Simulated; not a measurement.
1T (CdI2-type) HfSe2, treated with PBEsol-D3(BJ) (PAW).

Numerical settings: plane-wave cutoff 520 eV, 12×12×6 k mesh (along the axes of the cell as run), Fermi–Dirac smearing 0.01 eV, scalar-relativistic PAW data made under PBE.

Shape and atoms are relaxed at each volume.

Pressure at four volumes; x = ln(V/22.546 Å³). One pressure is withheld.

```tsv
V (Å³/atom)	x	P (GPa)
21.644	-0.0408	?
22.095	-0.0202	0.89
22.546	0.0000	0.00
23.448	0.0392	-1.40
```

**Question.** Pass a parabola P(x) through the three rows shown, estimate the bulk modulus and its pressure derivative near zero pressure, and predict the withheld pressure.

**Answer.** Slopes between the rows: (0.00 − (0.89))/(0.0000 − (-0.0202)) = -44.06 and (-1.40 − (0.00))/(0.0392 − (0.0000)) = -35.71 GPa. Their difference over the span 0.0594 is c = 8.35/0.0594 = 140.6 GPa, so P(x) = 0.89 + (-44.06)(x − (-0.0202)) + 140.6 (x − (-0.0202))(x − (0.0000)). At the middle row B = −dP/dx = −[-44.06 + 140.6 × 0.0202] = 41.2 GPa, and B′ = dB/dP = 2c/B = 6.8. At x = -0.0408 the parabola gives 1.92 GPa; the run gives 2.02 GPa. The Birch–Murnaghan fit to the energies at all volumes has B0 = 41.7 GPa and B′ = 8.4.

Note: the gap of the solid is closed in this run; this level leaves the solid without a gap, although one is measured; the bulk modulus comes from volumes at which shape and atoms were relaxed.

Spin–orbit coupling is not included; it can open a gap where bands touch, and shift volumes and moduli.

The program is a first-principles code.
